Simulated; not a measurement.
Relaxation of C3H4O2 (9 atoms, charge 0, multiplicity 1), to a largest force component of 0.015 eV/Å in at most 40 steps.

Method: RKS PBE0-D4/def2-SVP.

```xyz
9
Properties=species:S:1:pos:R:3:forces:R:3
C 0.548 -0.674 -1.161 -2.76 3.38 -0.74
C 0.586 -0.763 0.153 0.27 -0.16 1.05
O -0.059 0.003 1.147 1.33 -1.02 -0.97
C -0.786 1.066 0.919 -3.57 2.26 -1.83
O -1.221 1.520 -0.160 1.99 -1.52 3.23
H -0.101 0.149 -1.656 1.07 -1.44 0.85
H 1.070 -1.303 -1.821 1.02 -1.18 -0.63
H 1.232 -1.510 0.620 -0.21 0.05 0.39
H -1.180 1.466 1.942 0.85 -0.37 -1.34
```

Question: Where does it end, and by what steps?

Answer: It converged. After 8 steps the energy has fallen by 0.431 eV; C1 moved furthest, 0.08 Å.

| step | energy less start (eV) | largest force component (eV/Å) | accepted |
| --- | --- | --- | --- |
| 0 | 0.0000 | 3.569 | yes |
| 1 | 0.0394 | 4.478 | no |
| 2 | -0.2732 | 3.799 | yes |
| 3 | -0.4128 | 0.471 | yes |
| 4 | -0.4265 | 0.214 | yes |
| 5 | -0.4301 | 0.147 | yes |
| 6 | -0.4303 | 0.115 | yes |
| 7 | -0.4310 | 0.043 | yes |
| 8 | -0.4312 | 0.011 | yes |

```xyz
9
Properties=species:S:1:pos:R:3
C 0.499 -0.607 -1.167
C 0.591 -0.737 0.156
O -0.009 0.007 1.143
C -0.831 1.041 0.912
O -1.166 1.472 -0.150
H -0.105 0.156 -1.653
H 1.065 -1.312 -1.778
H 1.203 -1.509 0.627
H -1.158 1.443 1.893
```

The run took 35 s on 1 thread of Arm Neoverse V1, with other jobs on the host, peak memory 0.17 GiB.
